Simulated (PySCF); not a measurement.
Isomers of C4H6Cl2, mass 123.985 u with the commonest isotopes. Method: PBE0/pcSseg-1 in PySCF (dipole) on a GFN2-xTB geometry, gas phase. One conformer each, none proved a minimum here; rigid rotors.

Question: Order these by out-of-plane moment Σ m c² = (Ia + Ib − Ic)/2, smallest first.
A. `[Cl:1][CH:2]([Cl:3])[CH:4]1[CH2:5][CH2:6]1` with Cl1–C2–C4–C5 -85°
B. `[CH3:1]/[CH:2]=[C:3](/[Cl:4])[CH2:5][Cl:6]` with C2–C3–C5–Cl6 74°
C. `[CH2:1]=[C:2]([Cl:3])[CH2:4][CH2:5][Cl:6]` with C1–C2–C4–C5 -109°, C2–C4–C5–Cl6 65°
D. `[Cl:1][CH2:2][C@@H:3]1[CH2:4][C@@H:5]1[Cl:6]` with Cl1–C2–C3–C4 -82°

Answer: A (11.33 u·Å²), B (19.75 u·Å²), D (20.40 u·Å²), C (48.51 u·Å²).

Question: Order these by rotational constant A, smallest first.
A. `[Cl:1][CH:2]([Cl:3])[CH:4]1[CH2:5][CH2:6]1` with Cl1–C2–C4–C5 -85°
B. `[Cl:1][CH2:2][C@@H:3]1[CH2:4][C@@H:5]1[Cl:6]` with Cl1–C2–C3–C4 -82°
C. `[CH2:1]=[C:2]([Cl:3])[CH2:4][CH2:5][Cl:6]` with C1–C2–C4–C5 -109°, C2–C4–C5–Cl6 65°
D. `[CH3:1]/[CH:2]=[C:3](/[Cl:4])[CH2:5][Cl:6]` with C2–C3–C5–Cl6 74°

Answer: D (2579 MHz), A (2833 MHz), C (3817 MHz), B (5384 MHz).

Question: Order these by rotational constant B, largest first.
A. `[Cl:1][CH:2]([Cl:3])[CH:4]1[CH2:5][CH2:6]1` with Cl1–C2–C4–C5 -85°
B. `[CH3:1]/[CH:2]=[C:3](/[Cl:4])[CH2:5][Cl:6]` with C2–C3–C5–Cl6 74°
C. `[CH2:1]=[C:2]([Cl:3])[CH2:4][CH2:5][Cl:6]` with C1–C2–C4–C5 -109°, C2–C4–C5–Cl6 65°
D. `[Cl:1][CH2:2][C@@H:3]1[CH2:4][C@@H:5]1[Cl:6]` with Cl1–C2–C3–C4 -82°

Answer: A (1872 MHz), B (1688 MHz), C (1305 MHz), D (1093 MHz).

| SMILES | point group | Ia (u·Å²) | Ib (u·Å²) | Ic (u·Å²) | κ | μa (D) | μb (D) | μc (D) |
| --- | --- | --- | --- | --- | --- | --- | --- | --- |
| ClC(Cl)C1CC1 | Cs | 178.40 | 270.03 | 425.78 | -0.17 | 2.52 | 0.00 | 0.50 |
| ClC[C@@H]1C[C@@H]1Cl | C1 | 93.87 | 462.45 | 515.52 | -0.95 | 0.93 | 1.24 | 0.91 |
| C=C(Cl)CCCl | C1 | 132.39 | 387.25 | 422.61 | -0.92 | 0.11 | 0.08 | 1.88 |
| C/C=C(/Cl)CCl | C1 | 195.99 | 299.46 | 455.95 | -0.21 | 0.06 | 1.95 | 1.28 |

Timing: 4 timed runs behind this (PBE0/pcSseg-1 NMR shielding; inputs of 12 atoms) needed 18 to 35 s of wall time each, on one thread of Intel Xeon Platinum 8559C or Intel Xeon at 2.5 GHz (where recorded). Some hosts were shared with other jobs.
